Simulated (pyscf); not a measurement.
**Addition: HO⁻ + H₂C=CH–CH₃ -> H₃C–CH⁻–CH₂–OH**

Gas phase, singlet surface, charge -1. Bonds broken: none. Bonds formed: O1–C5. Single points on ωB97X-D3(BJ)/def2-SVPD structures (PySCF, gas phase).

Transition state (Å):

```xyz
11

O      1.3073     0.4437    -1.0741
H      1.2615     1.1674    -0.4403
C     -0.8473    -0.3055     1.6329
C     -1.1035     0.2532     0.2512
C     -0.3774    -0.1812    -0.8644
H     -0.4701    -1.3421     1.5567
H     -1.7652    -0.3460     2.2534
H     -0.0923     0.2458     2.2393
H     -1.6022     1.2323     0.1964
H     -0.0532    -1.2317    -0.8689
H     -0.7261     0.1660    -1.8442
```

One imaginary mode, 323i cm⁻¹; descent along it reached the two sides named, in the forms told below.

```tsv
bond	change	reactant side (Å)	saddle	product side
O1–C5	forms	3.1	1.809	1.536
```

Electronic energies relative to the separated reactants (eV):

| level | barrier | reaction energy | reverse barrier |
|---|---|---|---|
| ωB97X-D3(BJ)/def2-TZVPD | 0.24 | +0.10 | 0.14 |
| PBE/def2-TZVPD | -0.01 | +0.02 | -0.03 |
| r²SCAN/def2-TZVPD | 0.00 | 0.00 | 0.00 |
| B3LYP-D3(BJ)/def2-TZVPD | 0.19 | +0.20 | -0.01 |
| PBE0-D3(BJ)/def2-TZVPD | 0.03 | -0.10 | 0.13 |
| M06-2X/def2-TZVPD | 0.11 | -0.05 | 0.16 |
| ωB97M-D3(BJ)/def2-TZVPD | 0.23 | +0.11 | 0.12 |
| HF/def2-TZVPD | 0.70 | +0.37 | 0.34 |

With ωB97M-D3(BJ)/def2-TZVPD energies and thermal terms (ideal gas, 1 atm, RRHO with modes under 100 cm⁻¹ raised to 100, one conformer, R ln 2 for chiral ones without a mode under 150 cm⁻¹), in eV:

```tsv
T (K)	ΔH‡	ΔG‡	ΔH	ΔG
298	0.23	0.62	+0.17	+0.59
600	0.22	1.03	+0.16	+1.02
900	0.24	1.43	+0.19	+1.44
1200	0.25	1.83	+0.22	+1.85
```

On the reactant side the descent ends in a bound adduct, 0.49 eV under the separated species and 0.73 eV under the saddle at ωB97X-D3(BJ)/def2-TZVPD. On the product side the descent ends in a point that may be a rotor saddle (no frequency run), 0.08 eV over the lowest minimum found and 0.06 eV under the saddle at ωB97X-D3(BJ)/def2-TZVPD. At PBE the saddle lies under the separated reactants, which points to a path from their complex (located at ωB97X-D3(BJ) alone). At PBE, B3LYP-D3(BJ) this geometry lies under the product side: in single points on another level's saddle the reverse barrier vanishes, and the forward threshold there is about the reaction energy. H₃C–CH⁻–CH₂–OH lies 1.27 eV over its isomer H₃C–CH(CH₃)–O⁻ (electronic energy, ωB97M-D3(BJ)/def2-TZVPD). One saddle was located; it need not be the lowest between these sides.
